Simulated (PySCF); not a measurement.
Donors bound to Al(CH3)3. Isolated molecules, 0 K electronic values unless said otherwise. One relaxed conformer stands for each flexible species; it need not be the lowest. Strings in code marks are SMILES.

These are M06-2X/def2-TZVP // PBE0-D3(BJ)/def2-SVP in PySCF values and carry that method's errors. All candidates: neutral, multiplicity 1. Delta-SCF ions had no search for a lower state. 

- HOMO–LUMO gap: 10.91 eV
- dipole moment: 1.80 D
- vertical ionisation energy (Delta-SCF): 11.00 eV

Question: Name which member has these values.
A) [Al(CH3)3(N(CH3)3)]
B) `N`
C) [Al(CH3)3(NCH)]
D) `CSC`

Answer: B, `N`. The others give [Al(CH3)3(NCH)]: 7.64 eV, 6.31 D, 8.88 eV; `CSC`: 9.27 eV, 1.55 D, 8.74 eV; [Al(CH3)3(N(CH3)3)]: 9.14 eV, 4.76 D, 8.86 eV
